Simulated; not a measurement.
Input file:

```yaml
crystal:
  periodic: [false, false, false]
  atoms:
    - {symbol: Co, position_ang: [0.001614, 0.002348, 0.403058]}
    - {symbol: C, position_ang: [-0.001519, -0.013795, -1.497539]}
    - {symbol: H, position_ang: [1.084222, 0.045502, -1.893314]}
    - {symbol: H, position_ang: [-0.559037, 0.878439, -1.888398]}
    - {symbol: H, position_ang: [-0.601444, -0.896847, -1.939887]}
basis:
  gaussian: {orbitals: "6-31G*"}
correlation: {active_space: {ras: {orbitals: [12, 0, 39], electrons: 24, max_holes: 2, max_particles: 2}, fixed_orbitals: true}}
output: {forces: true}
```

```sh
$ dft run in.yaml --threads 1 --pin off --events-out ev --progress --plain --max-ram 2393MiB
```

Output:

```
564 factors; integrals over basis functions are off by at most 1.1e-3 eV
mean field evaluation 1: about -38634.7836 eV, gradient 1.1e2 eV
mean field evaluation 2: about -38634.7977 eV, gradient 1.1e2 eV
mean field evaluation 4: about -38634.4385 eV, gradient 1.1e2 eV
mean field evaluation 8: about -38651.7047 eV, gradient 5.1e1 eV
mean field evaluation 16: about -38656.2310 eV, gradient 4.5e-3 eV
mean field evaluation 32: about -38656.2313 eV, gradient 1.6e-7 eV
mean field evaluation 64: about -38656.2309 eV, gradient 3.5e-2 eV
mean field evaluation 96: about -38653.4132 eV, gradient 1.2e1 eV
mean field evaluation 128: about -38645.0885 eV, gradient 2.4e1 eV
mean field evaluation 160: about -38656.2313 eV, gradient 7.1e-5 eV
mean field evaluation 192: about -38650.8258 eV, gradient 6.6e0 eV
mean field evaluation 224: about -38656.2286 eV, gradient 6.5e-1 eV
mean field evaluation 256: about -38654.5223 eV, gradient 4.8e-2 eV
mean field evaluation 288: about -38656.2306 eV, gradient 2.9e-3 eV
mean field -38656.23125605 eV, -1420.5902965252 hartree, gradient 1.1e-10 eV, S^2 0.000000; 13 other end points of the search recorded, 0 dependent functions left out
reference -38656.23125605 eV, -1420.5902965252 hartree; 18, 18 occupied and 39, 39 virtual orbitals, 564 factors
state -38667.91009264 eV, -1421.0194858537 hartree
the calculation of the forces begins
Total energy: -38667.91009264 eV, -1421.0194858537 hartree
Atom 0 at     0.001614     0.002348     0.403058 Å, force    -0.025172    -0.068581    -0.943047 eV/Å
Atom 1 at    -0.001519    -0.013795    -1.497539 Å, force    -0.119779    -0.177095    -0.521377 eV/Å
Atom 2 at     1.084222     0.045502    -1.893314 Å, force    -1.904649    -0.364237     0.414505 eV/Å
Atom 3 at    -0.559037     0.878439    -1.888398 Å, force     0.642145    -0.511115     0.357957 eV/Å
Atom 4 at    -0.601444    -0.896847    -1.939887 Å, force     1.407454     1.121027     0.691961 eV/Å
Dipole moment:    -0.000118     0.014579     0.325482 e Å
```

Natural occupations: 1.9980 1.9968 1.9946 1.9946 1.9866 1.9831 1.9792 1.9792 1.9752 1.9750 1.9664 1.9431 0.0534 0.0220 0.0171 0.0165 0.0146 0.0105 0.0104 0.0098 0.0098 0.0085 0.0074 0.0055.

Forces (eV/Å):
```
Co  -0.025 -0.069 -0.943
C   -0.120 -0.177 -0.521
H   -1.905 -0.364  0.415
H    0.642 -0.511  0.358
H    1.407  1.121  0.692
```

Ran on 1 thread of Arm Neoverse V1, shared host: 51 s wall, 0.4 GiB peak host memory.
